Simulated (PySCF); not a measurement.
# SiH2OF (SMILES O[SiH]F) at 5 levels

We compute a comparison of 5 runs (U-r2SCAN/STO-3G, UB2PLYP/STO-3G, UM06-2X/STO-3G, UPBE0/STO-3G, ROCCSD(T)/STO-3G) of SiH2OF. The job is set up through a Python script.

The calculation is run with PySCF 2.14.0.

5 further runs of the same task are left out: 2 that didn't finish, 3 set aside as unsound or not needed.

## 1. The molecule

The species is SiH2OF (5 atoms), meant as a doublet with charge 0. As SMILES, `O[SiH]F`. The Si2–F3 distance was set to 4.489 Å, away from the relaxed value. At this shape a bond of the SMILES string is far longer than usual.

Bond lengths: O1–Si2 1.636 Å, O1–H4 0.959 Å, Si2–H5 1.490 Å. Angles: O1–Si2–H5 105.3°, Si2–O1–H4 119.2°.

## 2. A single-point energy at U-r2SCAN/STO-3G (run 1)

Input file calc.py:

```python
from pyscf import gto, dft

system = gto.Mole()
system.atom = '''
O     -0.900984    -6.436481     2.118118
Si     0.798069    -4.300523     3.572074
F      0.391173     3.111434    -0.534981
H     -2.694901    -6.210659     2.001522
H      3.452945    -5.223277     3.404455
'''
system.unit = 'bohr'
system.max_memory = 1860
system.spin = 1
system.verbose = 4
system.basis = 'sto-3g'
system.build()

myscf = dft.UKS(system)
myscf.xc = 'r2scan'
myscf.grids.level = 5
myscf.conv_tol = 1e-10
myscf.kernel()
if not myscf.converged:
    myscf = myscf.newton().run(myscf.mo_coeff, myscf.mo_occ)

energy = myscf.e_tot
print('Final energy', energy)
```

Started as:

```console
OMP_NUM_THREADS=1 python calc.py
```

The program printed:

```text
PySCF version 2.14.0

[INPUT] num. atoms = 5
[INPUT] num. electrons = 33
[INPUT] charge = 0
[INPUT] spin (= nelec alpha-beta = 2S) = 1
[INPUT] symmetry False subgroup None
[INPUT] Mole.unit = bohr
[INPUT] Symbol           X                Y                Z      unit          X                Y                Z       unit  Magmom
[INPUT]  1 O     -0.476780200204  -3.406039063720   1.120859775639 AA   -0.900984000000  -6.436481000000   2.118118000000 Bohr   0.0
[INPUT]  2 Si     0.422319927542  -2.275738766637   1.890260156520 AA    0.798069000000  -4.300523000000   3.572074000000 Bohr   0.0
[INPUT]  3 F      0.206999837127   1.646499966082  -0.283099753475 AA    0.391173000000   3.111434000000  -0.534981000000 Bohr   0.0
[INPUT]  4 H     -1.426080194886  -3.286539207595   1.059159829555 AA   -2.694901000000  -6.210659000000   2.001522000000 Bohr   0.0
[INPUT]  5 H      1.827219804560  -2.764039154723   1.801560001603 AA    3.452945000000  -5.223277000000   3.404455000000 Bohr   0.0

[... 44 lines left out ...]
[... the frontier-level lines of each cycle are left out ...]
[... 35 lines left out ...]
[... 3 lines left out ...]
[... 43 lines left out ...]
SCF not converged.
SCF energy = -459.637298074094 after 50 cycles  <S^2> = 0.75000021  2S+1 = 2.0000002
[... 70 lines left out ...]
converged SCF energy = -459.637397240185  <S^2> = 0.75000013  2S+1 = 2.0000001
Final energy -459.63739724018507
```

Run time: 1.9 min. Hardware: 1 thread of Arm Neoverse V1, shared host; peak memory 0.5 GiB.

## 3. The energy at UB2PLYP/STO-3G (run 2)

Input file job.py:

```python
from pyscf import gto, dft, mp

molecule = gto.Mole()
molecule.atom = '''
O     -0.476780    -3.406039     1.120860
Si     0.422320    -2.275739     1.890260
F      0.207000     1.646500    -0.283100
H     -1.426080    -3.286539     1.059160
H      1.827220    -2.764039     1.801560
'''
molecule.max_memory = 1860
molecule.basis = 'sto-3g'
molecule.verbose = 3
molecule.spin = 1
molecule.build()

calc0 = dft.UKS(molecule, xc='0.53*HF + 0.47*B88, 0.73*LYP')
calc0.conv_tol = 1e-10
calc0.grids.level = 5
calc0.kernel()
if not calc0.converged:
    calc0 = calc0.newton().run(calc0.mo_coeff, calc0.mo_occ)

pt = mp.MP2(calc0, frozen=7).run()
e_tot = calc0.e_tot + 0.27 * pt.e_corr
print('PT2 part  %.8f' % (0.27 * pt.e_corr))
print('E = %.10f Eh' % e_tot)
```

Started as:

```console
OMP_NUM_THREADS=1 python job.py
```

The program printed:

```text
WARN: HOMO 0.146555791398559 >= LUMO 0.146556191649035

SCF not converged.
SCF energy = -459.353388551077 after 50 cycles  <S^2> = 0.75000002  2S+1 = 2
converged SCF energy = -459.353471799838  <S^2> = 0.75000001  2S+1 = 2
E(UMP2) = -459.458499922021  E_corr = -0.105028122182654
E(SCS-UMP2) = -459.465231700062  E_corr = -0.111759900223948
PT2 part  -0.02835759
E = -459.3818293928 Eh
```

Run time: 32 s. Hardware: 1 thread of Arm Neoverse V1, shared host; peak memory 0.4 GiB.

Runs 3 to 4 aren't shown in full; the table further down has their settings and results.

## 4. A single-point energy at ROCCSD(T)/STO-3G (run 5)

Input file calc.py:

```python
from pyscf import gto, cc

mol = gto.Mole()
mol.atom = '''
O     -0.900984    -6.436481     2.118118
Si     0.798069    -4.300523     3.572074
F      0.391173     3.111434    -0.534981
H     -2.694901    -6.210659     2.001522
H      3.452945    -5.223277     3.404455
'''
mol.spin = 1
mol.unit = 'bohr'
mol.max_memory = 1860
mol.basis = 'sto-3g'
mol.verbose = 3
mol.build()

mf = mol.ROHF()
mf.conv_tol = 1e-10
mf.kernel()
if not mf.converged:
    mf = mf.newton().run(mf.mo_coeff, mf.mo_occ)

mycc = cc.CCSD(mf, frozen=7)
mycc.kernel()
e_t = mycc.ccsd_t()
energy = mycc.e_tot + e_t
print('Final energy', energy)
```

Started as:

```console
OMP_NUM_THREADS=1 python calc.py
```

The program printed:

```text
converged SCF energy = -458.531779507601

WARN: RCCSD method does not support ROHF method. ROHF object is converted to UHF object and UCCSD method is called.

E(UCCSD) = -458.6250753731916  E_corr = -0.09329586559108828
UCCSD(T) correction = -0.00405356362553376
Final energy -458.62912893681715
```

It took 1.4 s on 1 thread of Arm Neoverse V1, shared host; peak memory 0.12 GiB.

## 5. All runs side by side

```tsv
run	level	frozen core orbitals	integration grid	energy (Eh)	dipole moment (D) of the reference	HOMO energy (eV)	LUMO energy (eV)	wall time
1	U-r2SCAN/STO-3G	–	5	-459.637397	1.54	-1.18	-0.94	1.9 min
2	UB2PLYP/STO-3G	7	5	-459.381829	1.23	-3.46	4.10	32 s
3	UM06-2X/STO-3G	–	5	-459.725211	1.37	-3.49	2.99	22 s
4	UPBE0/STO-3G	–	5	-459.446594	1.39	-2.26	0.72	17 s
5	ROCCSD(T)/STO-3G	7	–	-458.629129	1.05	–	–	1.4 s
```

## 6. What came out

| quantity | value |
| --- | --- |
| run 5: total energy | -458.62913 Eh |
| run 5: dipole moment (Hartree–Fock density) | 1.05 D |
| run 5: correlation energy (7 core orbitals frozen) | -97.3 mEh |
| run 5: (T) correction | -4.05 mEh |
| run 5: ⟨S²⟩ of the reference determinant | 0.750 |
| run 5: T1 diagnostic | 0.022 |

In words: Over runs 1, 2, 3, 4 the dipole moment (its size) runs from 1.23 D (UB2PLYP/STO-3G) to 1.54 D (U-r2SCAN/STO-3G). A double hybrid's value is that of its SCF part. Totals of different functionals can't be ranked against each other. In runs 1, 2, 3, 4, 5 the basis is minimal, so the values are rough. All runs together took 3.1 min, the longest 1.9 min.
